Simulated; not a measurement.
**How far each method lies from full CI for Al$_{2}$H$_{2}$ (H-bridged), singlet**

Geometry: a point of a stretch scan, not a stationary point.

```xyz
4

Al    0.0000    0.1094    1.2340
Al    0.0000   -0.0023   -1.3977
H     0.0000   -1.6131    4.3575
H     0.0000   -1.2541    0.0240
```

Basis 6-31G. Only valence electrons are correlated (noble-gas cores frozen), which leaves 8 electrons in 20 orbitals. Prefix R: restricted or restricted open-shell reference; prefix U: unrestricted. Active spaces: valence = (8e, 10o) chosen from the atoms' valence shells; pair = (2e, 2o) about the gap.

Full CI is exact within this basis and frozen core; it isn't the basis-set limit. The frozen core follows each run's orbitals, which can shift R against U totals by a few meV.

Unrestricted rows (U) aren't spin-pure: their determinants' ⟨S²⟩ exceeds S(S+1) by up to 1.03, so they mix in states of higher spin.

```
UHF ⟨S²⟩                          : 1.031
T1 diagnostic (RCCSD)             : 0.0985
largest doubles amplitude (RCCSD) : 0.594
```

```json
{"level": "UHF", "E − E(RHF) (eV)": "-2.1064"}
{"level": "RMP2", "E − E(RHF) (eV)": "-2.5888"}
{"level": "UMP2", "E − E(RHF) (eV)": "-3.6309"}
{"level": "RCCSD*", "E − E(RHF) (eV)": "-4.3345"}
{"level": "UCCSD", "E − E(RHF) (eV)": "-4.4285"}
{"level": "RCCSD(T)*", "E − E(RHF) (eV)": "-4.6243"}
{"level": "UCCSD(T)", "E − E(RHF) (eV)": "-4.4892"}
```

Problem. Estimate how far full CI in 6-31G lies from RCCSD(T). The table doesn't fix it; the size of (T) and the diagnostics are the guide.

Solution. Full CI in 6-31G lies 31 meV above RCCSD(T), which is 11 % of the (T) step (-290 meV). (T) overshoots here: it takes the energy past the reference.

The other levels:

| level | E − E(full CI) (meV) | share of correlation (%) | wall time |
| --- | --- | --- | --- |
| CISD | 927 | 79.82 | 0.66 s |
| BCCD(T)* | 20 | 99.57 | 1.7 s |
| RCCSDT* | 9 | 99.81 | – |
| UCCSDT | 29 | 99.38 | – |
| RCCSDT(Q)* | 2 | 99.96 | 2.3 s |
| UCCSDT(Q) | 9 | 99.80 | 9.5 s |
| RCCSDTQ* | 0 | 100.00 | 13 s |
| CASSCF (pair space) | 2534 | 44.83 | – |
| NEVPT2 (pair space) | 806 | 82.45 | 0.96 s |
| CASSCF (valence space) | 569 | 87.62 | – |
| NEVPT2 (valence space) | 171 | 96.28 | 5.5 s |
| MRCISD (valence space) | 21 | 99.53 | – |
| MRCISD+Q (valence space) | 9 | 99.80 | 8 s |

An asterisk marks runs whose energy the program itself flagged as in doubt.

The correlation energy at full CI, counted from RHF, is -4.593 eV. That run took 1.7 min on 1 thread of Arm Neoverse V1, shared host over 11,765,097 determinants.

Times hold each run's SCF and search for its determinant on a shared host, so for small cases they say little of a method's own cost; they ran on 1 thread of Arm Neoverse V1.

More than 5 meV below full CI, which no variational method can be: RCCSD(T).

The full-CI state has the irrep A' of Cs, in the program's axes.

Natural occupations of full CI about the gap: 1.965 1.911 1.880 1.374 0.620 0.057 0.053 0.043 0.038 0.028; effectively unpaired electrons, Σ n²(2−n)², 1.60. No single determinant describes this state well, so single-reference rows can miss without a flag.
